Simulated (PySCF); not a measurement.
Gas-phase reaction: t-C₂H₂Cl₂ + C₄H₁₀ (isobutane) → 2 C₂H₃Cl + 2 CH₃

Computed with PySCF (xtb for GFN2) and rigid-rotor harmonic-oscillator thermochemistry at 1 bar. † marks an energy on the PBE0/def2-TZVP geometry and frequencies; other levels use their own. MP2 and CCSD(T) freeze the core. Open shells (unrestricted): CH₃ (multiplicity 2); the rest are closed-shell singlets. GFN2 has no spin-polarisation term. B3LYP is the form with VWN-RPA correlation. MP2 isn't extrapolated to the basis-set limit; its ΔH°(298 K) is 500.1 kJ in def2-SVP and 489.1 kJ in def2-TZVPP. CCSD(T) isn't extrapolated to the basis-set limit. The harmonic model lacks anharmonicity and excited electronic states, which grow with temperature; levels with a mode under 35 cm⁻¹ are left out. Internal rotation in C₄H₁₀ (isobutane) is treated as a harmonic vibration of one conformer, which makes the entropy rough.

| level | ΔE electronic, kJ | ΔH°(298 K), kJ | ΔS°(298 K), J/K | ΔG°(600 K), kJ |
|---|---|---|---|---|
| B3LYP/def2-TZVP† | 460 | 420 | 333 | 218 |
| CCSD(T)/def2-SVP† | 515 | 474 | 333 | 272 |
| GFN2-xTB | 698 | 654 | 332 | 453 |
| MP2/def2-SVP† | 541 | 500 | 333 | 298 |
| PBE/def2-TZVP† | 502 | 461 | 333 | 259 |
| PBE0/def2-SVP† | 536 | 495 | 333 | 293 |
| r2SCAN/def2-TZVP† | 477 | 437 | 333 | 235 |
| LDA/def2-TZVP† | 630 | 590 | 333 | 388 |
| ωB97M-V/def2-TZVP† | 516 | 476 | 333 | 274 |
| ωB97X-V/def2-TZVP† | 527 | 486 | 333 | 284 |
ΔH° is lowest at B3LYP/def2-TZVP† and highest at GFN2-xTB. No reference value is set beside these.
